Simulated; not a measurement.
HSiC, quartet: vertical spin and charge gaps

Geometry (PBE0/def2-TZVP stationary point for this spin, not checked as a minimum):

```xyz
3

Si    0.0000   -0.0832    0.5272
C     0.0000    0.0762   -1.3058
H     0.0000    1.4109    0.8685
```

Basis 6-31G. Correlated methods freeze the noble-gas cores. R marks a restricted (for open shells ROHF) determinant, U an unrestricted one. Active spaces: valence = (9e, 9o) chosen from the atoms' valence shells.

Gaps are energies of the second state less the first, at fixed atoms, for a selection of the levels run; each method lands on the state that its own search finds for that charge and spin.

Unrestricted rows (U, and Kohn–Sham where it breaks symmetry) aren't spin-pure: their determinants' ⟨S²⟩ exceeds S(S+1) by up to 1.55, so they mix in states of higher spin. Coupled cluster chose its determinant by a search with trial CCSD, here up to 0.62 eV above the lowest Hartree–Fock solution of its kind, and MP2 stands on that determinant too. For open shells CISD and CISDTQ are restricted-active-space CI with the open shells as a complete middle space. A value is left out where its run failed or describes another state than the reference as far as symmetry and spin tell, or, spin-broken singlets apart, can't be checked.

Doublet less quartet: -0.661 eV at full CI (quartet A'', doublet A', in Cs).

Large singles or doubles amplitudes warn of static correlation in the HSiC doublet.

| level | gap (eV) | error (meV) | ⟨S²⟩ where 0.1 over S(S+1) (first / second) |
| --- | --- | --- | --- |
| UCCSD* | -0.371 | 290 | – / 2.30 |
| UCCSD(T)* | -0.485 | 176 | – / 2.30 |
| BCCD(T)* | -0.588 | 73 | – / – |
| RCCSDT | -0.616 | 45 | – / – |
| UCCSDT | -0.585 | 76 | – / 2.30 |
| RCCSDT(Q) | -0.667 | -6 | – / – |
| UCCSDT(Q) | -0.628 | 33 | – / 2.30 |
| UCCSDTQ | -0.647 | 14 | – / 2.30 |
| B97M-V | -0.370 | 291 | – / – |
| RPA-PBE | -0.661 | 0 | – / – |

An asterisk marks runs whose energy the program itself flagged as in doubt.

Task: PBE gives 8.376 eV for removing an electron, to the triplet. Estimate what full CI gives in 6-31G.

Result: Full CI in 6-31G gives 7.864 eV, so against it PBE is off by 0.512 eV, of which a good part can be the reference's own basis and frozen-core error.

Large singles or doubles amplitudes warn of static correlation in the HSiC⁺ triplet.

```csv
level,gap (eV),error (meV)
RCCSD,8.011,147
UCCSD(T),7.887,23
BCCD(T)*,7.924,60
UCCSDT,7.878,14
CISDTQ,7.873,9
UCCSDTQ,7.866,2
MRCISD (valence space),7.841,-23
MRCISD+Q (valence space),7.860,-4
B3LYP,8.551,687
RPA-PBE,7.869,5
```

Task: PBE gives 9.869 eV for removing an electron, to the quintet. Estimate what full CI gives in 6-31G.

Result: Full CI in 6-31G gives 9.122 eV, so against it PBE is off by 0.747 eV, of which a good part can be the reference's own basis and frozen-core error.

| level | gap (eV) | error (meV) |
| --- | --- | --- |
| RMP2 | 8.910 | -212 |
| CISD | 8.997 | -125 |
| RCCSD | 9.086 | -36 |
| BCCD(T) | 9.109 | -13 |
| RCCSDTQ | 9.121 | -1 |
| CASSCF (valence space) | 8.705 | -417 |
| NEVPT2 (valence space) | 9.005 | -117 |
| wB97M-V | 9.876 | 754 |
| B2PLYP | 9.610 | 488 |
| RPA-PBE | 9.370 | 248 |

Sextet less quartet: 2.299 eV at full CI (quartet A'', sextet A', in Cs).

```json
{"level": "UMP2", "gap (eV)": "1.977", "error (meV)": "-322"}
{"level": "CISD", "gap (eV)": "2.126", "error (meV)": "-173"}
{"level": "BCCD(T)", "gap (eV)": "2.271", "error (meV)": "-28"}
{"level": "RCCSDT", "gap (eV)": "2.292", "error (meV)": "-7"}
{"level": "RCCSDT(Q)", "gap (eV)": "2.297", "error (meV)": "-2"}
{"level": "UCCSDT(Q)", "gap (eV)": "2.297", "error (meV)": "-2"}
{"level": "MRCISD+Q (valence space)", "gap (eV)": "2.297", "error (meV)": "-2"}
{"level": "r2SCAN", "gap (eV)": "2.447", "error (meV)": "148"}
{"level": "B3LYP", "gap (eV)": "2.982", "error (meV)": "683"}
{"level": "wB97M-V", "gap (eV)": "2.951", "error (meV)": "652"}
```

In so small a basis the reference is far from its limit while semilocal and hybrid functionals are nearer theirs (RPA and double hybrids share part of the reference's basis error), so the functionals' errors here hold much of the reference's basis and frozen-core error, which can add to them or hide them. The set has no polarisation functions, which weighs most on the reference.

Full CI is exact within this basis and frozen core; it isn't the basis-set limit. The frozen core follows each run's orbitals, which can shift R against U totals by a few meV.

Time and hardware: 112 timed runs behind this (inputs of 3 atoms) took 0.12 s to 4.9 min of wall time each (median 1.9 s), on one thread of Arm Neoverse V2. Of these: B3LYP/6-31G (5 runs), 0.57 to 2.3 s each; B2PLYP/6-31G (5 runs), 0.54 to 3.5 s each; CCSD(T)/6-31G (10 runs), 0.3 to 3.5 s each; r2SCAN/6-31G (5 runs), 1.1 to 9.5 s each; wB97M-V/6-31G (5 runs), 2.5 to 10 s each; CCSDTQ/6-31G (10 runs), 14 to 56 s each. Launch command: `dft run in.yaml --threads 1 --pin off --events-out ev --progress --plain --max-ram 2393MiB`. The times give a sense of scale, and aren't a controlled comparison. The hosts were shared, and the program was a development build.
